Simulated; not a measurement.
System: Mn, charge 1, septet.

Wanted: second ionisation energy (Mn++ (sextet) against Mn+ (septet)), in eV. Radicals and triplets start from unrestricted determinants; spin-orbit coupling is neglected. The -DK rows use spin-free X2C, correlate 3s3p of the metal (1s2s2p frozen) and give its partners the cc-pVXZ-DK valence sets. CBS(X,Y): correlation extrapolated as X^-3, Hartree-Fock from the larger set. A bracket is a step between two methods taken in the basis named. Functionals run without relativity, which enters their misses. Double hybrids freeze cores in their MP2 part. Open-shell metal atoms are single determinants, not pure terms.

Measured: 15.64 eV (NIST values in pymatgen's periodic table), between the lowest fine-structure levels.

```json
[
 {"level": "PBE/def2-TZVPD", "program": "unnamed code", "second ionisation energy (eV)": "16.06", "error against that value": "0.42"},
 {"level": "B3LYP/def2-TZVPD", "program": "unnamed code", "second ionisation energy (eV)": "15.89", "error against that value": "0.25"},
 {"level": "B2GP-PLYP/def2-TZVPD", "program": "unnamed code", "second ionisation energy (eV)": "15.31", "error against that value": "-0.33"},
 {"level": "CCSD/CBS(cc-pwCVTZ-DK,cc-pwCVQZ-DK)", "program": "unnamed code", "second ionisation energy (eV)": "15.60", "error against that value": "-0.04"},
 {"level": "CCSDT(Q)/cc-pwCVTZ-DK", "program": "unnamed code", "second ionisation energy (eV)": "15.61", "error against that value": "-0.03"},
 {"level": "CCSD(T)/CBS(cc-pwCVTZ-DK,cc-pwCVQZ-DK) + [CCSDT(Q) - CCSD(T)]/cc-pwCVTZ-DK", "program": "unnamed code", "second ionisation energy (eV)": "15.66", "error against that value": "0.02"}
]
```

The program is an electronic-structure code.
